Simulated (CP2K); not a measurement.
# CH3BO (SMILES BC=O): AM1

What is the vertical singlet–triplet gap of CH3BO at AM1? 

The calculation is run with CP2K 2026.2.

4 further runs of the same task are left out: 2 that didn't finish, 2 set aside as unsound or not needed.

### Step 1. The system as given

The species is CH3BO (6 atoms), meant as a singlet with charge 0. As SMILES, `BC=O`. The shape is that of a GFN2-xTB optimisation.

Bond lengths: B1–C2 1.528 Å, C2–O3 1.199 Å, B1–H4 1.165 Å, B1–H5 1.165 Å, C2–H6 1.147 Å. Angles: B1–C2–O3 143.7°, B1–C2–H6 98.0°, O3–C2–H6 118.3°, C2–B1–H4 118.6°, C2–B1–H5 118.6°, H4–B1–H5 121.8°.

### Step 2. The energy at AM1

Input file qs.inp:

```
&GLOBAL
 PROJECT_NAME qs
 RUN_TYPE ENERGY
 PRINT_LEVEL MEDIUM
&END GLOBAL

&FORCE_EVAL
 METHOD QS
 &DFT
  CHARGE 0
  MULTIPLICITY 1
  &QS
   METHOD AM1
   EPS_DEFAULT 1.0E-10
   &SE
    &COULOMB
     CUTOFF [angstrom] 50
     RC_RANGE [angstrom] 0
    &END COULOMB
    &EXCHANGE
     CUTOFF [angstrom] 50
     RC_RANGE [angstrom] 0
    &END EXCHANGE
   &END SE
  &END QS
  &POISSON
   PERIODIC NONE
   POISSON_SOLVER ANALYTIC
  &END POISSON
  &SCF
   SCF_GUESS ATOMIC
   EPS_SCF 1.0E-07
   MAX_SCF 80
   ADDED_MOS 4
   &DIAGONALIZATION
    ALGORITHM STANDARD
   &END DIAGONALIZATION
   &MIXING
    METHOD DIRECT_P_MIXING
    ALPHA 0.4
   &END MIXING
  &END SCF
  &PRINT
   &MOMENTS
    PERIODIC F
    REFERENCE COM
    MAX_MOMENT 1
   &END MOMENTS
   &MO ON
    ENERGIES T
    OCCUPATION_NUMBERS T
    NDIGITS 6
    &EACH
     QS_SCF 0
    &END EACH
    ADD_LAST NUMERIC
   &END MO
   &HIRSHFELD OFF
   &END HIRSHFELD
  &END PRINT
 &END DFT
 &SUBSYS
  &CELL
   ABC [angstrom] 12.9 11.6 12.7
   PERIODIC NONE
  &END CELL
  &COORD
   SCALED T
   B    0.47123992   0.51768534   0.46868976
   C    0.54417016   0.51639914   0.56353150
   O    0.61216318   0.56863793   0.60670157
   H    0.49529496   0.46702500   0.39329843
   H    0.38783682   0.55444224   0.47947717
   H    0.51680426   0.43136207   0.60031654
  &END COORD
 &END SUBSYS
&END FORCE_EVAL
```

Launch:

```bash
$ OMP_NUM_THREADS=1 cp2k.psmp -i qs.inp -o qs.out
```

What it wrote:

```text
CP2K| version string:                                       CP2K version 2026.2
[...]
 GLOBAL| Method name                                                        CP2K
[...]
 GLOBAL| Run type                                                         ENERGY
[...]
                             - Atoms:                                          6
[...]
                             - Spherical basis functions:                     15
[...]
 Number of electrons:                                                         16
[...]
     1 P_Mix/Diag. 0.40E+00    0.0     0.65730201       -16.1130308725 -1.61E+01
[...]
    18 DIIS/Diag.  0.59E-07    0.0     0.00000008       -20.4968934506 -6.39E-14
  *** SCF run converged in    18 steps ***
  Core-core repulsion energy [eV]:                            675.65428606715068
  Core Hamiltonian energy [eV]:                              -878.07394002609328
  Two-electron integral energy [eV]:                         -710.65836318704339
  Electronic energy [eV]:                                   -1233.40312161961492
  Total energy [eV]:                                         -557.74883555246424
  Atomic reference energy [eV]:                               557.47765128537833
  Heat of formation [kcal/mol]:                                -6.25365825787001
[...]
 SE_DIPOLE| Moment [Debye]          1.71601119       1.10327869       1.14817739
 SE_DIPOLE| Derivative [a.u.]       0.00000000       0.00000000       0.00000000
 ENERGY| Total FORCE_EVAL ( QS ) energy [hartree]            -20.496893450646045
[...]
```

Run time: 0.22 s. Hardware: 1 thread of Arm Neoverse V2, shared host.

### Step 3. The triplet at the same level

Input file molecule.inp:

```
&GLOBAL
    PROJECT molecule
    RUN_TYPE ENERGY
    PRINT_LEVEL MEDIUM
&END GLOBAL

&FORCE_EVAL
    METHOD QUICKSTEP
    &DFT
        MULTIPLICITY 3
        LSD T
        &QS
            METHOD AM1
            EPS_DEFAULT 1.0E-10
            &SE
                &COULOMB
                    CUTOFF [angstrom] 50
                    RC_RANGE [angstrom] 0
                &END COULOMB
                &EXCHANGE
                    CUTOFF [angstrom] 50
                    RC_RANGE [angstrom] 0
                &END EXCHANGE
            &END SE
        &END QS
        &POISSON
            PERIODIC NONE
            POISSON_SOLVER ANALYTIC
        &END POISSON
        &SCF
            SCF_GUESS ATOMIC
            EPS_SCF 1.0E-07
            MAX_SCF 100
            ADDED_MOS 4
            &DIAGONALIZATION
                ALGORITHM STANDARD
            &END DIAGONALIZATION
            &MIXING
                METHOD DIRECT_P_MIXING
                ALPHA 0.4
            &END MIXING
        &END SCF
        &PRINT
            &MOMENTS
                PERIODIC F
                REFERENCE COM
                MAX_MOMENT 1
            &END MOMENTS
            &MO ON
                ENERGIES T
                OCCUPATION_NUMBERS T
                NDIGITS 6
                &EACH
                    QS_SCF 0
                &END EACH
                ADD_LAST NUMERIC
            &END MO
            &HIRSHFELD OFF
            &END HIRSHFELD
        &END PRINT
    &END DFT
    &SUBSYS
        &CELL
            ABC 12.9 11.6 12.7
            PERIODIC NONE
        &END CELL
        &COORD
            SCALED T
            B    0.47123992   0.51768534   0.46868976
            C    0.54417016   0.51639914   0.56353150
            O    0.61216318   0.56863793   0.60670157
            H    0.49529496   0.46702500   0.39329843
            H    0.38783682   0.55444224   0.47947717
            H    0.51680426   0.43136207   0.60031654
        &END COORD
    &END SUBSYS
&END FORCE_EVAL
```

Launch:

```bash
$ OMP_NUM_THREADS=1 cp2k.psmp -i molecule.inp -o molecule.out
```

What it wrote:

```text
CP2K| version string:                                       CP2K version 2026.2
[...]
 GLOBAL| Method name                                                        CP2K
[...]
 GLOBAL| Run type                                                         ENERGY
[...]
                             - Atoms:                                          6
[...]
                             - Spherical basis functions:                     15
[...]
 Number of electrons:                                                          9
[...]
     1 P_Mix/Diag. 0.40E+00    0.0     0.32863796       -16.1130308725 -1.61E+01
[...]
    23 DIIS/Diag.  0.69E-07    0.0     0.00000010       -20.4186477645  3.20E-14
  *** SCF run converged in    23 steps ***
  Core-core repulsion energy [eV]:                            675.65428606715068
  Core Hamiltonian energy [eV]:                              -874.93175952496495
  Two-electron integral energy [eV]:                         -712.68437738511545
  Electronic energy [eV]:                                   -1231.27394821752250
  Total energy [eV]:                                         -555.61966215037194
  Atomic reference energy [eV]:                               557.47765128537833
  Heat of formation [kcal/mol]:                                42.84625071366402
[...]
 SE_DIPOLE| Moment [Debye]          1.54969234       1.28847448       0.76630292
 SE_DIPOLE| Derivative [a.u.]       0.00000000       0.00000000       0.00000000
 ENERGY| Total FORCE_EVAL ( QS ) energy [hartree]            -20.418647764453965
[...]
```

It took 0.26 s on 1 thread of Arm Neoverse V2, shared host.

### Step 4. Outcome

At AM1:

| quantity | value |
| --- | --- |
| singlet: total energy | -20.49689 Eh |
| singlet: dipole moment | 2.34 D |
| singlet: HOMO energy | -10.09 eV |
| singlet: LUMO energy | 0.85 eV |
| singlet: HOMO–LUMO gap | 10.94 eV |
| singlet: heat of formation | -6.3 kcal/mol |
| triplet: total energy | -20.41865 Eh |
| triplet: dipole moment | 2.16 D |
| triplet: HOMO energy (highest over α and β) | -7.86 eV |
| triplet: LUMO energy (lowest over α and β) | -1.16 eV |
| triplet: heat of formation | 42.8 kcal/mol |
| vertical energy of the triplet above the singlet | 2.129 eV |

At this shape the triplet lies 2.13 eV (49 kcal/mol) above the singlet.
